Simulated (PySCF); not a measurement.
Problem. Give a PBE0-D3(BJ)/def2-SVP geometry of `FC1(Cl)CC1`.

Solution. 
```
atom  x, y, z in Å
F1    -1.1398    1.2832    0.8044
C2    -0.4792    0.5874   -0.1381
Cl3   -0.8312    1.1960   -1.7468
C4     0.8806    0.0980    0.1868
C5    -0.2921   -0.8651    0.0777
H6     1.6315    0.0962   -0.6063
H7     1.2509    0.3351    1.1877
H8    -0.3425   -1.5276   -0.7891
H9    -0.7017   -1.2713    1.0063
```

Any rigid rotation of these coordinates is as good. Atoms count from 1 in this order. The C–C distances run from 1.480 Å (C2–C5, drawn single) to 1.521 Å (C4–C5, drawn single), a spread of 0.041 Å. The 3-membered ring C2–C4–C5 has internal angles of 59.1° to 61.8°.

Bonds between heavy atoms (Å): F1–C2 1.345, C2–Cl3 1.756, C2–C4 1.481, C4–C5 1.521, C2–C5 1.480.

Method: PySCF, PBE0-D3(BJ)/def2-SVP geometry optimisation, gas phase.

Point group: Cs (every atom within 0.08 Å of its image). No PBE0-D3(BJ)/def2-SVP frequencies stand behind this structure, so it isn't proved a minimum.

Run time: the PBE0-D3(BJ)/def2-SVP geometry optimisation behind this (9 atoms in its input) took 26 s of wall time on one thread of Intel Xeon Platinum 8488C, with a peak memory of 0.4 GiB. The host was shared with other jobs, which can slow a run.
